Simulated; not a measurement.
Basis-set extrapolation for C5H8O (`C=C=C(C)OC`) (PBE0-D4/def2-TZVP geometry, frozen core). Multiplicity 1, RHF reference.

```tsv
	def2-TZVPP	def2-QZVPP
HF	-268.880431	-268.892624
MP2 correlation	-1.053965	-1.124680
CCSD(T) correlation	-1.147178	not run
```

Energies in hartree. Use E(X) = E(∞) + A·exp(−7.88·√X) for Hartree–Fock and E(X) = E(∞) + B·X^(−2.97) for correlation, with X = 3 and 4, and add CCSD(T) minus MP2 of the smaller set to the MP2 limit.

Question: What is the CCSD(T) energy at the basis-set limit?

Answer: HF limit: -268.892624 + (-0.012193) × 0.13774 = -268.89430. MP2 limit: -1.124680 + (-0.070715) × 0.74074 = -1.17706. Higher-order term: -1.147178 − (-1.053965) = -0.09321. Total: -270.16457 hartree, 359.6 kJ/mol below CCSD(T)/def2-TZVPP.

Wall-clock time of a run on this molecule: CCSD(T)/def2-TZVPP single point, 9.2 min. It ran on 4 threads of Intel Xeon Platinum 8488C. Shared host; development build.
